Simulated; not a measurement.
Relaxation of [hydrogen peroxide]+ (multiplicity 4; pre-relaxed with PBE0/def2-TZVP). Method: frozen-core CCSD(T)/def2-TZVP, unrestricted as run.

Input:
```yaml
crystal:
  periodic: [false, false, false]
  atoms:
    - { symbol: O, position_ang: [-0.967306, 0.160942, 0.374108] }
    - { symbol: O, position_ang: [0.964289, 0.171014, -0.376973] }
    - { symbol: H, position_ang: [-1.439211, -0.182343, -0.435508] }
    - { symbol: H, position_ang: [1.442227, -0.149612, 0.438373] }
basis:
  gaussian: { orbitals: def2-TZVP }
correlation:
  method: ccsd_t
scf:
  omitted_lower_state_checks: [cluster_reference, increment]
total_charge: 1
magnetization:
  spin_polarized: true
  initial_magnetization: 3
relax:
  f_tol: 0.004
  max_steps: 150
  escape_saddle: false
```

Output:

```
[...]
cycle   8  -10.77421958 eV  change    1.5e-4 eV  update   7.5e-4  0.17 s
cycle   9  -10.77410724 eV  change    1.1e-4 eV  update   5.2e-4  0.18 s
cycle  10  -10.77447349 eV  change   -3.7e-4 eV  update   2.8e-4  0.18 s
cycle  11  -10.77445947 eV  change    1.4e-5 eV  update   1.3e-4  0.18 s
cycle  12  -10.77448005 eV  change   -2.1e-5 eV  update   5.4e-5  0.17 s
cycle  13  -10.77444178 eV  change    3.8e-5 eV  update   2.0e-5  0.18 s
cycle  14  -10.77442828 eV  change    1.3e-5 eV  update   8.4e-6  0.18 s
cycle  15  -10.77443044 eV  change   -2.2e-6 eV  update   3.2e-6  0.17 s
cycle  16  -10.77443082 eV  change   -3.8e-7 eV  update   1.4e-6  0.18 s
cycle  17  -10.77443161 eV  change   -8.0e-7 eV  update   7.3e-7  0.18 s
cycle  18  -10.77443159 eV  change    2.9e-8 eV  update   3.7e-7  0.19 s
perturbative tasks: 0 of 33915
perturbative tasks: 1696 of 33915
perturbative tasks: 3392 of 33915
perturbative tasks: 5088 of 33915
perturbative tasks: 6784 of 33915
perturbative tasks: 8480 of 33915
perturbative tasks: 10176 of 33915
perturbative tasks: 11872 of 33915
perturbative tasks: 13568 of 33915
perturbative tasks: 15264 of 33915
perturbative tasks: 16960 of 33915
perturbative tasks: 18656 of 33915
perturbative tasks: 20352 of 33915
perturbative tasks: 22048 of 33915
perturbative tasks: 23744 of 33915
perturbative tasks: 25440 of 33915
perturbative tasks: 27136 of 33915
perturbative tasks: 28832 of 33915
perturbative tasks: 30528 of 33915
perturbative tasks: 32224 of 33915
perturbative correction -0.29389420 eV, -0.0108004126 hartree
WARN: these amplitudes may be one of several solutions (largest doubles amplitude 0.04, level shift 2.29 eV)
the calculation of the forces begins
relax step   5: F+E_penalty+E_count = -4105.25847624 eV  Δ(F+E_penalty+E_count) = -3.949e-4 eV  max|allowed force component| = 1.879e-2 eV/Å  Δτ_max = 0.0149 Å  (45 SCF iters, accepted)
these checks for a lower state are left out or cut short: starts, cluster_reference, orbital_swaps, neighbouring_geometries, increment
integrals: 0.07 GiB planned
549 factors; integrals over basis functions are off by at most 2.2e-4 eV
mean field: 0.12 GiB planned
mean field -4094.18978806 eV, -150.4586995698 hartree, gradient 3.7e-6 eV, S^2 3.798152; 0 other end points of the search recorded, 0 dependent functions left out
2 core orbitals not correlated
reference -4094.18978806 eV, -150.4586995698 hartree; 8, 5 occupied and 64, 67 virtual orbitals, 549 factors
densities: 0.45 GiB planned
second order -9.91121253 eV of doubles, -0.00000000 eV of singles
coupled cluster: 0.32 GiB planned
cycle   1  -10.38455602 eV  change   -8.4e-1 eV  update   5.8e-2  0.18 s
cycle   2  -10.73576489 eV  change   -3.5e-1 eV  update   2.4e-2  0.19 s
cycle   3  -10.77339313 eV  change   -3.8e-2 eV  update   9.5e-3  0.18 s
cycle   4  -10.77109613 eV  change    2.3e-3 eV  update   4.1e-3  0.19 s
cycle   5  -10.77225436 eV  change   -1.2e-3 eV  update   2.6e-3  0.18 s
cycle   6  -10.77446600 eV  change   -2.2e-3 eV  update   1.6e-3  0.19 s
cycle   7  -10.77467356 eV  change   -2.1e-4 eV  update   1.0e-3  0.18 s
cycle   8  -10.77452343 eV  change    1.5e-4 eV  update   7.5e-4  0.19 s
cycle   9  -10.77441147 eV  change    1.1e-4 eV  update   5.2e-4  0.18 s
cycle  10  -10.77477707 eV  change   -3.7e-4 eV  update   2.8e-4  0.18 s
cycle  11  -10.77476232 eV  change    1.5e-5 eV  update   1.4e-4  0.17 s
cycle  12  -10.77478408 eV  change   -2.2e-5 eV  update   5.4e-5  0.18 s
cycle  13  -10.77474585 eV  change    3.8e-5 eV  update   2.0e-5  0.19 s
cycle  14  -10.77473234 eV  change    1.4e-5 eV  update   8.5e-6  0.18 s
cycle  15  -10.77473451 eV  change   -2.2e-6 eV  update   3.3e-6  0.18 s
cycle  16  -10.77473506 eV  change   -5.6e-7 eV  update   1.6e-6  0.18 s
cycle  17  -10.77473581 eV  change   -7.4e-7 eV  update   9.0e-7  0.19 s
cycle  18  -10.77473584 eV  change   -3.6e-8 eV  update   5.1e-7  0.18 s
cycle  19  -10.77473567 eV  change    1.8e-7 eV  update   2.7e-7  0.18 s
perturbative tasks: 0 of 33915
perturbative tasks: 1696 of 33915
perturbative tasks: 3392 of 33915
perturbative tasks: 5088 of 33915
perturbative tasks: 6784 of 33915
perturbative tasks: 8480 of 33915
perturbative tasks: 10176 of 33915
perturbative tasks: 11872 of 33915
perturbative tasks: 13568 of 33915
perturbative tasks: 15264 of 33915
perturbative tasks: 16960 of 33915
perturbative tasks: 18656 of 33915
perturbative tasks: 20352 of 33915
perturbative tasks: 22048 of 33915
perturbative tasks: 23744 of 33915
perturbative tasks: 25440 of 33915
perturbative tasks: 27136 of 33915
perturbative tasks: 28832 of 33915
perturbative tasks: 30528 of 33915
perturbative tasks: 32224 of 33915
perturbative correction -0.29399602 eV, -0.0108041544 hartree
WARN: these amplitudes may be one of several solutions (largest doubles amplitude 0.04, level shift 2.33 eV)
the calculation of the forces begins
relax step   6: F+E_penalty+E_count = -4105.25851975 eV  Δ(F+E_penalty+E_count) = -4.351e-5 eV  max|allowed force component| = 3.212e-3 eV/Å  Δτ_max = 0.0036 Å  (42 SCF iters, accepted)
these checks for a lower state are left out or cut short: cluster_reference, increment
integrals: 0.07 GiB planned
549 factors; integrals over basis functions are off by at most 2.2e-4 eV
mean field: 0.12 GiB planned
mean field evaluation 96: about -4092.4666 eV, gradient 1.1e1 eV
mean field -4094.18978806 eV, -150.4586995698 hartree, gradient 3.7e-6 eV, S^2 3.798152; 3 other end points of the search recorded, 0 dependent functions left out
2 core orbitals not correlated
reference -4094.18978806 eV, -150.4586995698 hartree; 8, 5 occupied and 64, 67 virtual orbitals, 549 factors
densities: 0.45 GiB planned
second order -9.91121253 eV of doubles, -0.00000000 eV of singles
coupled cluster: 0.32 GiB planned
cycle   1  -10.38455602 eV  change   -8.4e-1 eV  update   5.8e-2  0.18 s
cycle   2  -10.73576489 eV  change   -3.5e-1 eV  update   2.4e-2  0.19 s
cycle   3  -10.77339313 eV  change   -3.8e-2 eV  update   9.5e-3  0.18 s
cycle   4  -10.77109613 eV  change    2.3e-3 eV  update   4.1e-3  0.18 s
cycle   5  -10.77225437 eV  change   -1.2e-3 eV  update   2.6e-3  0.18 s
cycle   6  -10.77446597 eV  change   -2.2e-3 eV  update   1.6e-3  0.18 s
cycle   7  -10.77467357 eV  change   -2.1e-4 eV  update   1.0e-3  0.17 s
cycle   8  -10.77452338 eV  change    1.5e-4 eV  update   7.5e-4  0.17 s
cycle   9  -10.77441150 eV  change    1.1e-4 eV  update   5.2e-4  0.18 s
cycle  10  -10.77477707 eV  change   -3.7e-4 eV  update   2.8e-4  0.18 s
cycle  11  -10.77476229 eV  change    1.5e-5 eV  update   1.4e-4  0.18 s
cycle  12  -10.77478410 eV  change   -2.2e-5 eV  update   5.4e-5  0.18 s
cycle  13  -10.77474586 eV  change    3.8e-5 eV  update   2.0e-5  0.18 s
cycle  14  -10.77473234 eV  change    1.4e-5 eV  update   8.5e-6  0.18 s
cycle  15  -10.77473450 eV  change   -2.2e-6 eV  update   3.3e-6  0.19 s
cycle  16  -10.77473507 eV  change   -5.8e-7 eV  update   1.6e-6  0.17 s
cycle  17  -10.77473580 eV  change   -7.3e-7 eV  update   9.0e-7  0.17 s
cycle  18  -10.77473582 eV  change   -2.0e-8 eV  update   5.1e-7  0.17 s
cycle  19  -10.77473567 eV  change    1.5e-7 eV  update   2.7e-7  0.17 s
perturbative tasks: 0 of 33915
perturbative tasks: 1696 of 33915
perturbative tasks: 3392 of 33915
perturbative tasks: 5088 of 33915
perturbative tasks: 6784 of 33915
perturbative tasks: 8480 of 33915
perturbative tasks: 10176 of 33915
perturbative tasks: 11872 of 33915
perturbative tasks: 13568 of 33915
perturbative tasks: 15264 of 33915
perturbative tasks: 16960 of 33915
perturbative tasks: 18656 of 33915
perturbative tasks: 20352 of 33915
perturbative tasks: 22048 of 33915
perturbative tasks: 23744 of 33915
perturbative tasks: 25440 of 33915
perturbative tasks: 27136 of 33915
perturbative tasks: 28832 of 33915
perturbative tasks: 30528 of 33915
perturbative tasks: 32224 of 33915
perturbative correction -0.29399602 eV, -0.0108041543 hartree
WARN: these amplitudes may be one of several solutions (largest doubles amplitude 0.04, level shift 2.33 eV)
the calculation of the forces begins
Total energy: -4105.25851975 eV, -150.8654679567 hartree
Atom 0 at    -0.936524     0.225343     0.347032 Å, force    -0.001851    -0.001817    -0.003142 eV/Å
Atom 1 at     0.932525     0.235396    -0.351104 Å, force     0.001904    -0.001752     0.003212 eV/Å
Atom 2 at    -1.393257    -0.246130    -0.411383 Å, force     0.001520     0.001814     0.003020 eV/Å
Atom 3 at     1.397255    -0.214608     0.415455 Å, force    -0.001573     0.001756    -0.003090 eV/Å
Dipole moment:     0.003162    -0.364303     0.003219 e Å
Checks for a lower state left out: cluster_reference, increment
```

Vibrations at the relaxed geometry, end of the output:

```
perturbative tasks: 20352 of 33915
perturbative tasks: 22048 of 33915
perturbative tasks: 23744 of 33915
perturbative tasks: 25440 of 33915
perturbative tasks: 27136 of 33915
perturbative tasks: 28832 of 33915
perturbative tasks: 30528 of 33915
perturbative tasks: 32224 of 33915
perturbative correction -0.29422095 eV, -0.0108124206 hartree
WARN: these amplitudes may be one of several solutions (largest doubles amplitude 0.04, level shift 2.33 eV)
the calculation of the forces begins
Total energy: -4105.25852004 eV, -150.8654679674 hartree
Atom 0 at    -0.936524     0.225344     0.347032 Å, force    -0.001862    -0.001829    -0.003161 eV/Å
Atom 1 at     0.932525     0.235396    -0.351104 Å, force     0.001893    -0.001740     0.003193 eV/Å
Atom 2 at    -1.393257    -0.246130    -0.411383 Å, force     0.001531     0.001825     0.003040 eV/Å
Atom 3 at     1.397255    -0.214608     0.415455 Å, force    -0.001562     0.001744    -0.003071 eV/Å
Dipole moment:     0.003162    -0.364303     0.003219 e Å
Vibrations: 250.45 492.40 588.37 716.58 3380.92 3423.50 cm⁻¹, zero-point energy 0.548768 eV
Checks for a lower state left out: cluster_reference, increment
```

Outcome: it ends as a complex of HO + HO (closest contact O1···O2 2.0 Å, total charge +1); minimum. Which piece holds the charge and spin is not read from the run. A doubt stands on this point (other roots). At this level the state lies 67.8 kcal/mol above the end found at multiplicity 2. <S²> of the reference = 3.80. Bonds are judged by distance (1.2 times the sum of covalent radii, 1.32 for bridging hydrogen, 1.5 where pieces are held stiffly; atoms across a flat four-ring of two O, N, S or halogen bridges, and doubly bridged s-block atoms, are not joined). Atom labels in these lines count from 1, the log counts from 0.
